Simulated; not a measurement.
Basis-set extrapolation for C2H2ClF (`C=C(F)Cl`) (PBE0-D4/def2-TZVP geometry, frozen core). Multiplicity 1, RHF reference.

```
                      def2-TZVPP   def2-QZVPP
                 HF  -635.888295  -635.908775
    MP2 correlation    -0.755427    -0.819793
CCSD(T) correlation    -0.815582      not run
```

Energies in hartree. Use E(X) = E(∞) + A·exp(−7.88·√X) for Hartree–Fock and E(X) = E(∞) + B·X^(−2.97) for correlation, with X = 3 and 4, and add CCSD(T) minus MP2 of the smaller set to the MP2 limit.

Task: What is the CCSD(T) energy at the basis-set limit?

Result: HF limit: -635.908775 + (-0.020480) × 0.13774 = -635.91160. MP2 limit: -0.819793 + (-0.064366) × 0.74074 = -0.86747. Higher-order term: -0.815582 − (-0.755427) = -0.06016. Total: -636.83923 hartree, 355.4 kJ/mol below CCSD(T)/def2-TZVPP.

Wall times of runs on this molecule (6 atoms): PBE0-D4/def2-TZVPP single point, 3.2 s; PBE0-D4/def2-TZVP vibrational analysis, 73 s. They ran on 2 threads (processor not recorded). The program was a development build.
